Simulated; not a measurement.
A nudged elastic band was laid between two geometries of HO2Si (4 atoms, charge 0, multiplicity 2).

Computed with UKS BLYP-D4/6-31G*.

* movable images: 7
* climbing image: yes
* spring: 5.0 eV/Å²
* optimiser: quadratic models (default)
* start path: through a guess of the saddle point
* force threshold: 0.03 eV/Å
* iteration limit: 60
* end points: relaxed

Initial state:

```xyz
4
Properties=species:S:1:pos:R:3
O 1.452 0.541 -0.265
Si -0.005 -0.037 0.017
O -1.248 0.876 -0.384
H -0.199 -1.380 0.632
```

Final state:

```xyz
4
Properties=species:S:1:pos:R:3
O 0.896 -0.315 0.133
Si -0.730 0.081 -0.028
O -1.218 1.432 -0.638
H 1.052 -1.198 0.534
```

(1) What changes between the two ends?

(2) What energy profile does the band end with?

(3) What is the geometry of the highest image?

(4) What are the harmonic wavenumbers there?

## Answers

(1) Bonds broken: Si2–H4. Bonds formed: O1–H4.

(2) The run converged. The highest image is number 4 of 0 to 8, 78.9 kJ/mol above the first end and 177.1 kJ/mol above the last; the last end lies 98.2 kJ/mol below the first. A vibrational analysis at the climbing image gives one clearly imaginary mode, 1209i cm⁻¹: a first-order saddle point.

```
image  path coordinate (Å)  energy (kJ/mol)  Si2–H4 (Å)  O1–H4 (Å)
    0                 0.00              0.0        1.49       2.69
    1                 0.28             15.9        1.48       2.42
    2                 0.56             36.8        1.52       2.14
    3                 0.84             57.9        1.56       1.82
    4                 1.12             78.9        1.63       1.49
    5                 1.40             27.9        1.71       1.17
    6                 1.67            -47.6        1.89       1.01
    7                 1.95            -85.6        2.08       0.99
    8                 2.22            -98.2        2.26       0.98
```

(3) 
```xyz
4
Properties=species:S:1:pos:R:3
O 1.325 -0.032 -0.002
Si -0.282 0.168 -0.073
O -1.521 1.010 -0.442
H 0.477 -1.146 0.517
```

(4) 1209i, 231, 268, 842, 1223, 1702 cm⁻¹.

Time of the run: 3.1 min on 1 thread of Arm Neoverse N1 (shared host), peak memory 0.12 GiB.
